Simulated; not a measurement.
Start from `N#COCF` and change one atom or group to get `CCOC#N`.

PBE0-D4/def2-TZVP geometries, multiplicity 1. Each molecule was computed in one conformer, which needn't be the lowest.

```csv
property,`N#COCF`
size of the dipole moment (PBE/def2-TZVPP) / D,4.15
HOMO energy (B3LYP/def2-TZVPP) / eV,-8.86
HOMO energy (ωB97M-V/def2-TZVPP) / eV,-11.44
HOMO–LUMO gap (B3LYP/def2-TZVPP) / eV,9.07
LUMO energy (B3LYP/def2-TZVPP) / eV,0.21
HOMO–LUMO gap (PBE/def2-TZVPP) / eV,7.23
```

**Question.** What does the change do to each property? (Estimate.)

**Answer.** The calculation gave: 
```csv
property,`CCOC#N`,shift
size of the dipole moment (PBE/def2-TZVPP) / D,4.70,0.55
HOMO energy (B3LYP/def2-TZVPP) / eV,-8.17,0.69
HOMO energy (ωB97M-V/def2-TZVPP) / eV,-10.74,0.70
HOMO–LUMO gap (B3LYP/def2-TZVPP) / eV,8.53,-0.54
LUMO energy (B3LYP/def2-TZVPP) / eV,0.36,0.15
HOMO–LUMO gap (PBE/def2-TZVPP) / eV,6.76,-0.47
```

With PBE0 the HOMO rises by 0.68 eV and the LUMO rises by 0.13 eV, so the gap narrows by about 0.55 eV. PBE moves the HOMO by 0.68 eV and ωB97M-V by 0.70 eV. Dipoles are sizes alone; their direction can turn.

B3LYP here is the variant with VWN-RPA as its local correlation; programs differ in this.

Positive LUMOs are unbound, so they and the gaps depend on the basis.

Wall-clock times of runs on species here (7 to 10 atoms): PBE0-D4/def2-TZVPP single point (2 runs), 1.3 to 1.8 s each; B97M-V/def2-TZVPP single point, 3.4 s; PBE0-D4/def2-TZVP relaxation (2 runs), 11 to 23 s each; PBE0-D4/def2-TZVP vibrational analysis, 64 s. They ran on 2 threads of AMD EPYC 7R13 or AMD EPYC 9R45. The hosts were shared, so the times are rough. The program was a development build.
